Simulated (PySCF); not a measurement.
# Ways to converge the SCF of CN⁺ (triplet)

Do solver options change the result for CN⁺ (triplet), or only the number of cycles?

Method: each script names its method and basis; program: PySCF 2.14.0.

3 further runs of the same task are left out: 3 that didn't finish.

**1. The system as given**

CN⁺ (triplet): 2 atoms, charge 1, spin multiplicity 3.

Bond lengths: C1–N2 1.319 Å.

**2. Base script**

input.py reads:

```python
from pyscf import gto, scf

mol = gto.M(
    atom='C 0 0 0; N 0 0 1.319',
    basis='jorge-dzp',
    charge=1,
    spin=2,
    verbose=4,
)
mf = scf.ROHF(mol)
mf.kernel()
mf.nuc_grad_method().kernel()
mf.dip_moment()
print('orbital energies (hartree):', mf.mo_energy[..., max(0, mol.nelec[1]-3):mol.nelec[0]+3].round(4))
```

Command:

```
> OMP_NUM_THREADS=1 python input.py
```

Its log is not repeated here.

In short: E(SCF) = -91.725866 Eh, gradient on the second atom 0.1817 Eh/bohr.

The bond length is a typed value, not an optimised one. The dipole of an ion depends on the origin. The triplet is typed in the script; nothing here shows that it is the ground state.

**3. Initial guess random**

Run 1 changes initial guess: minao → random.

input.py, as its differences from that of step 2:

```diff
@@ -10,2 +10,3 @@
 mf = scf.ROHF(mol)
+mf.init_guess = 'random'
 mf.kernel()
```

Command:

```
> OMP_NUM_THREADS=1 python input.py
```

The log of the run:

```text
PySCF version 2.14.0

[INPUT] verbose = 4
[INPUT] num. atoms = 2
[INPUT] num. electrons = 12
[INPUT] charge = 1
[INPUT] spin (= nelec alpha-beta = 2S) = 2
[INPUT] symmetry False subgroup None
[INPUT] Mole.unit = angstrom
[INPUT] Symbol           X                Y                Z      unit          X                Y                Z       unit  Magmom
[INPUT]  1 C      0.000000000000   0.000000000000   0.000000000000 AA    0.000000000000   0.000000000000   0.000000000000 Bohr   0.0
[INPUT]  2 N      0.000000000000   0.000000000000   1.319000000000 AA    0.000000000000   0.000000000000   2.492548758301 Bohr   0.0

nuclear repulsion = 16.8502220308112
number of shells = 14
number of NR pGTOs = 58
number of NR cGTOs = 30
basis = jorge-dzp
ecp = {}

******** <class 'pyscf.scf.rohf.ROHF'> ********
method = ROHF
initial guess = random
damping factor = 0
level_shift factor = 0
DIIS = <class 'pyscf.scf.diis.CDIIS'>
diis_start_cycle = 1
diis_space = 8
diis_damp = 0
SCF conv_tol = 1e-09
SCF conv_tol_grad = None
SCF max_cycles = 50
direct_scf = True
direct_scf_tol = 1e-13
num. doubly occ = 5  num. singly occ = 2
Set gradient conv threshold to 3.16228e-05
init E= -91.8788685699342
  HOMO = -0.257691706817436  LUMO = 0.0672479371723557  gap/eV = 8.84206
cycle= 1 E= -91.6088362963862  delta_E= 0.27  |g|=  0.5  |ddm|= 1.22
  HOMO = -0.772904738285842  LUMO = -0.354117734187188  gap/eV = 11.39577
cycle= 2 E= -91.7089290285835  delta_E= -0.1  |g|= 0.12  |ddm|= 0.635
  HOMO = -0.664240253207709  LUMO = -0.251247475324259  gap/eV = 11.23811
cycle= 3 E= -91.7142671226221  delta_E= -0.00534  |g|= 0.0846  |ddm|= 0.146
  HOMO = -0.653240185397195  LUMO = -0.249504066559094  gap/eV = 10.98622
cycle= 4 E= -91.7166723656259  delta_E= -0.00241  |g|= 0.0271  |ddm|= 0.0479
  HOMO = -0.651772244932786  LUMO = -0.246245742140065  gap/eV = 11.03494
cycle= 5 E= -91.7189995693389  delta_E= -0.00233  |g|= 0.0354  |ddm|= 0.0749
  HOMO = -0.649346515749283  LUMO = -0.245468517051457  gap/eV = 10.99008
cycle= 6 E= -91.7215142113259  delta_E= -0.00251  |g|= 0.0277  |ddm|= 0.0781
  HOMO = -0.64626499592643  LUMO = -0.242871588514205  gap/eV = 10.97689
cycle= 7 E= -91.7249233696241  delta_E= -0.00341  |g|= 0.0139  |ddm|= 0.151
  HOMO = -0.64761745398657  LUMO = -0.24373985833958  gap/eV = 10.99007
cycle= 8 E= -91.7224918124088  delta_E= 0.00243  |g|= 0.0252  |ddm|= 0.121
  HOMO = -0.646718958455363  LUMO = -0.242231064744221  gap/eV = 11.00668
cycle= 9 E= -91.7250050062522  delta_E= -0.00251  |g|= 0.0142  |ddm|= 0.108
  HOMO = -0.646201009565143  LUMO = -0.241734992560588  gap/eV = 11.00608
cycle= 10 E= -91.7254064982848  delta_E= -0.000401  |g|= 0.0104  |ddm|= 0.03
  HOMO = -0.645816539459435  LUMO = -0.24146051040286  gap/eV = 11.00309
cycle= 11 E= -91.7255165276057  delta_E= -0.00011  |g|= 0.00944  |ddm|= 0.0168
  HOMO = -0.646381977582195  LUMO = -0.240558964273152  gap/eV = 11.04301
cycle= 12 E= -91.725846106083  delta_E= -0.00033  |g|= 0.00225  |ddm|= 0.0728
  HOMO = -0.645134085208145  LUMO = -0.240689443716455  gap/eV = 11.00550
cycle= 13 E= -91.7258516386977  delta_E= -5.53e-06  |g|= 0.00179  |ddm|= 0.0186
  HOMO = -0.645061596313422  LUMO = -0.240506353248222  gap/eV = 11.00851
cycle= 14 E= -91.7258653391065  delta_E= -1.37e-05  |g|= 0.000265  |ddm|= 0.013
  HOMO = -0.645004940014058  LUMO = -0.240493786712051  gap/eV = 11.00731
cycle= 15 E= -91.7258655529792  delta_E= -2.14e-07  |g|= 5.19e-05  |ddm|= 0.00216
  HOMO = -0.644963364599203  LUMO = -0.240492010550696  gap/eV = 11.00623
cycle= 16 E= -91.7258655586369  delta_E= -5.66e-09  |g|= 3e-05  |ddm|= 0.00014
  HOMO = -0.644973069171385  LUMO = -0.240496136454809  gap/eV = 11.00638
cycle= 17 E= -91.725865560466  delta_E= -1.83e-09  |g|= 9.63e-06  |ddm|= 0.00022
  HOMO = -0.644975438626528  LUMO = -0.24049513145339  gap/eV = 11.00647
cycle= 18 E= -91.725865560755  delta_E= -2.89e-10  |g|= 8.57e-07  |ddm|= 5.57e-05
  HOMO = -0.64497606042676  LUMO = -0.240495212710158  gap/eV = 11.00648
Extra cycle  E= -91.7258655607561  delta_E= -1.07e-12  |g|= 9.67e-07  |ddm|= 2.21e-06
converged SCF energy = -91.7258655607561

******** <class 'pyscf.grad.rohf.Gradients'> for <class 'pyscf.scf.rohf.ROHF'> ********
unit = Eh/Bohr
--------------- ROHF gradients ---------------
         x                y                z
0 C     0.0000000000    -0.0000000000    -0.1816789954
1 N    -0.0000000000     0.0000000000     0.1816789954
----------------------------------------------

WARN: System has nonzero charge 1; the dipole moment is origin-dependent.
Location of origin: [0. 0. 0.]

Dipole moment(X, Y, Z, Debye):  0.00000, -0.00000,  0.74254
orbital energies (hartree): [-1.5839 -1.0231 -0.8621 -0.7046 -0.645  -0.2405 -0.2093  0.0435]
```

Wall time 1.1 s (1 thread of Arm Neoverse V1, shared host).

Outcome: E(SCF) = -91.725866 Eh (no change), 18 cycles, gradient on the second atom 0.1817 Eh/bohr.

**4. Point-group symmetry on**

Run 2 changes point-group symmetry: off → on.

input.py, as its differences from that of step 2:

```diff
@@ -7,2 +7,3 @@
     spin=2,
+    symmetry=True,
     verbose=4,
```

Command:

```
> OMP_NUM_THREADS=1 python input.py
```

The log of the run:

```text
[... 7 set-up lines left out, the same as in an earlier log ...]
[INPUT] symmetry True subgroup None
[... 6 set-up lines left out, the same as in an earlier log ...]
point group symmetry = Coov
symmetry origin: [0.         0.         1.34214164]
symmetry axis x: [1. 0. 0.]
symmetry axis y: [0. 1. 0.]
symmetry axis z: [0. 0. 1.]
num. orbitals of irrep A1 = 14
num. orbitals of irrep E1x = 6
num. orbitals of irrep E1y = 6
num. orbitals of irrep E2x = 2
num. orbitals of irrep E2y = 2
[... 6 set-up lines left out, the same as in an earlier log ...]
******** <class 'pyscf.scf.hf_symm.SymAdaptedROHF'> ********
method = SymAdaptedROHF
initial guess = minao
[... 12 set-up lines left out, the same as in an earlier log ...]
Freeze 0 electrons in irreps []
    12 free electrons in irreps A1 E1x E1y E2x E2y
[... 1 set-up line left out, the same as in an earlier log ...]
init E= -91.8788685699342
HOMO (A1) = -0.257691706817436  LUMO (E1y) = 0.0672479371723829
cycle= 1 E= -91.6088362963862  delta_E= 0.27  |g|=  0.5  |ddm|= 1.22
HOMO (E1y) = -0.772904738285828  LUMO (E1y) = -0.327651822419734
cycle= 2 E= -91.7089776022531  delta_E= -0.1  |g|= 0.285  |ddm|= 1.14
HOMO (E1y) = -0.718975277810583  LUMO (E1y) = -0.221532630300374
cycle= 3 E= -91.7438171175358  delta_E= -0.0348  |g|= 0.112  |ddm|= 0.309
HOMO (E1y) = -0.673258502395546  LUMO (E1y) = -0.218878037451107
cycle= 4 E= -91.7464571349987  delta_E= -0.00264  |g|= 0.0277  |ddm|= 0.072
HOMO (E1y) = -0.67081812351683  LUMO (E1y) = -0.218893359692848
cycle= 5 E= -91.7470389843342  delta_E= -0.000582  |g|= 0.0182  |ddm|= 0.0462
HOMO (E1y) = -0.666745184793739  LUMO (E1y) = -0.221690050684551
cycle= 6 E= -91.7471452597184  delta_E= -0.000106  |g|= 0.00292  |ddm|= 0.0175
HOMO (E1y) = -0.666560331068877  LUMO (E1y) = -0.221461331091392
cycle= 7 E= -91.7471555231163  delta_E= -1.03e-05  |g|= 0.00139  |ddm|= 0.00695
HOMO (E1y) = -0.666119539558261  LUMO (E1y) = -0.221811007414276
cycle= 8 E= -91.7471562127857  delta_E= -6.9e-07  |g|= 0.00012  |ddm|= 0.00169
HOMO (E1y) = -0.666156846518686  LUMO (E1y) = -0.221788723018792
cycle= 9 E= -91.747156219287  delta_E= -6.5e-09  |g|= 1.42e-05  |ddm|= 0.000166
HOMO (E1y) = -0.666154433572589  LUMO (E1y) = -0.221790276830525
cycle= 10 E= -91.7471562193637  delta_E= -7.66e-11  |g|= 7.33e-07  |ddm|= 1.19e-05
HOMO (E1y) = -0.666154483726636  LUMO (E1y) = -0.22179050533933
Extra cycle  E= -91.7471562193639  delta_E= -1.99e-13  |g|= 1.97e-07  |ddm|= 1.13e-06
converged SCF energy = -91.7471562193639

******** <class 'pyscf.grad.rohf.Gradients'> for <class 'pyscf.scf.hf_symm.SymAdaptedROHF'> ********
unit = Eh/Bohr
--------------- SymAdaptedROHF gradients ---------------
         x                y                z
0 C     0.0000000000     0.0000000000     0.0116952919
1 N     0.0000000000     0.0000000000    -0.0116952919
----------------------------------------------

WARN: System has nonzero charge 1; the dipole moment is origin-dependent.
Location of origin: [0. 0. 0.]

Dipole moment(X, Y, Z, Debye):  0.00000,  0.00000,  2.55775
orbital energies (hartree): [-1.6246 -1.0677 -0.8832 -0.6662 -0.6662 -0.2218 -0.2218  0.0518]
```

Run time: 1 s. Hardware: 1 thread of Arm Neoverse V1, shared host.

This run: E(SCF) = -91.747156 Eh (-0.5793 eV from the base), 10 cycles, gradient on the second atom -0.0117 Eh/bohr.

**5. Initial guess chk**

Run 3 changes initial guess: minao → chk.

input.py, as its differences from that of step 2:

```diff
@@ -10,2 +10,3 @@
 mf = scf.ROHF(mol)
+mf.init_guess = 'chk'
 mf.kernel()
```

Command:

```
> OMP_NUM_THREADS=1 python input.py
```

The log of the run:

```text
[... 22 set-up lines left out, the same as in an earlier log ...]
initial guess = chk
[... 14 set-up lines left out, the same as in an earlier log ...]
init E= -91.8788685699342
  HOMO = -0.257691706817436  LUMO = 0.0672479371723557  gap/eV = 8.84206
cycle= 1 E= -91.6088362963862  delta_E= 0.27  |g|=  0.5  |ddm|= 1.22
  HOMO = -0.772904738285842  LUMO = -0.354117734187188  gap/eV = 11.39577
cycle= 2 E= -91.7089290285835  delta_E= -0.1  |g|= 0.12  |ddm|= 0.635
  HOMO = -0.664240253207709  LUMO = -0.251247475324259  gap/eV = 11.23811
cycle= 3 E= -91.7142671226221  delta_E= -0.00534  |g|= 0.0846  |ddm|= 0.146
  HOMO = -0.653240185397195  LUMO = -0.249504066559094  gap/eV = 10.98622
cycle= 4 E= -91.7166723656259  delta_E= -0.00241  |g|= 0.0271  |ddm|= 0.0479
  HOMO = -0.651772244932786  LUMO = -0.246245742140065  gap/eV = 11.03494
cycle= 5 E= -91.7189995693389  delta_E= -0.00233  |g|= 0.0354  |ddm|= 0.0749
  HOMO = -0.649346515749283  LUMO = -0.245468517051457  gap/eV = 10.99008
cycle= 6 E= -91.7215142113259  delta_E= -0.00251  |g|= 0.0277  |ddm|= 0.0781
  HOMO = -0.64626499592643  LUMO = -0.242871588514205  gap/eV = 10.97689
cycle= 7 E= -91.7249233696241  delta_E= -0.00341  |g|= 0.0139  |ddm|= 0.151
  HOMO = -0.64761745398657  LUMO = -0.24373985833958  gap/eV = 10.99007
cycle= 8 E= -91.7224918124088  delta_E= 0.00243  |g|= 0.0252  |ddm|= 0.121
  HOMO = -0.646718958455363  LUMO = -0.242231064744221  gap/eV = 11.00668
cycle= 9 E= -91.7250050062522  delta_E= -0.00251  |g|= 0.0142  |ddm|= 0.108
  HOMO = -0.646201009565143  LUMO = -0.241734992560588  gap/eV = 11.00608
cycle= 10 E= -91.7254064982848  delta_E= -0.000401  |g|= 0.0104  |ddm|= 0.03
  HOMO = -0.645816539459435  LUMO = -0.24146051040286  gap/eV = 11.00309
cycle= 11 E= -91.7255165276057  delta_E= -0.00011  |g|= 0.00944  |ddm|= 0.0168
  HOMO = -0.646381977582195  LUMO = -0.240558964273152  gap/eV = 11.04301
cycle= 12 E= -91.725846106083  delta_E= -0.00033  |g|= 0.00225  |ddm|= 0.0728
  HOMO = -0.645134085208145  LUMO = -0.240689443716455  gap/eV = 11.00550
cycle= 13 E= -91.7258516386977  delta_E= -5.53e-06  |g|= 0.00179  |ddm|= 0.0186
  HOMO = -0.645061596313422  LUMO = -0.240506353248222  gap/eV = 11.00851
cycle= 14 E= -91.7258653391065  delta_E= -1.37e-05  |g|= 0.000265  |ddm|= 0.013
  HOMO = -0.645004940014058  LUMO = -0.240493786712051  gap/eV = 11.00731
cycle= 15 E= -91.7258655529792  delta_E= -2.14e-07  |g|= 5.19e-05  |ddm|= 0.00216
  HOMO = -0.644963364599203  LUMO = -0.240492010550696  gap/eV = 11.00623
cycle= 16 E= -91.7258655586369  delta_E= -5.66e-09  |g|= 3e-05  |ddm|= 0.00014
  HOMO = -0.644973069171385  LUMO = -0.240496136454809  gap/eV = 11.00638
cycle= 17 E= -91.725865560466  delta_E= -1.83e-09  |g|= 9.63e-06  |ddm|= 0.00022
  HOMO = -0.644975438626528  LUMO = -0.24049513145339  gap/eV = 11.00647
cycle= 18 E= -91.725865560755  delta_E= -2.89e-10  |g|= 8.57e-07  |ddm|= 5.57e-05
  HOMO = -0.64497606042676  LUMO = -0.240495212710158  gap/eV = 11.00648
Extra cycle  E= -91.7258655607561  delta_E= -1.07e-12  |g|= 9.67e-07  |ddm|= 2.21e-06
converged SCF energy = -91.7258655607561

******** <class 'pyscf.grad.rohf.Gradients'> for <class 'pyscf.scf.rohf.ROHF'> ********
unit = Eh/Bohr
--------------- ROHF gradients ---------------
         x                y                z
0 C     0.0000000000    -0.0000000000    -0.1816789954
1 N    -0.0000000000     0.0000000000     0.1816789954
----------------------------------------------

WARN: System has nonzero charge 1; the dipole moment is origin-dependent.
Location of origin: [0. 0. 0.]

Dipole moment(X, Y, Z, Debye):  0.00000, -0.00000,  0.74254
orbital energies (hartree): [-1.5839 -1.0231 -0.8621 -0.7046 -0.645  -0.2405 -0.2093  0.0435]
```

It took 1.1 s on 1 thread of Arm Neoverse V1, shared host.

Result: E(SCF) = -91.725866 Eh (no change), 18 cycles, gradient on the second atom 0.1817 Eh/bohr.

**6. All runs together**

```
                    run  E(SCF) (hartree)  from base (eV)  cycles
                   base        -91.725866               0      18
   initial guess random        -91.725866          0.0000      18
point-group symmetry on        -91.747156         -0.5793      10
      initial guess chk        -91.725866          0.0000      18
```

Wall time on 1 thread of Arm Neoverse V1, shared host, start-up included: base 1.1 s; initial guess random 1.1 s; point-group symmetry on 1 s; initial guess chk 1.1 s.

Distance from each run's final energy (log10 hartree) by cycle:

```
                    run  cycle 1  cycle 2  cycle 3  cycle 5  cycle 8  cycle 12
                   base     -0.9     -1.8     -1.9     -2.2     -2.5      -4.7
   initial guess random     -0.9     -1.8     -1.9     -2.2     -2.5      -4.7
point-group symmetry on     -0.9     -1.4     -2.5     -3.9     -8.2      done
      initial guess chk     -0.9     -1.8     -1.9     -2.2     -2.5      -4.7
```

The SCF energy stays the same, to the digits that matter, with initial guess random or initial guess chk. PySCF falls back to minao for a guess that it doesn't know or can't read, so that run repeats the base. With point-group symmetry on the SCF ends in another solution, 0.58 eV lower: the path to self-consistency decides the state here. With initial guess random, initial guess chk the path hardly changes: 18 cycles against 18.
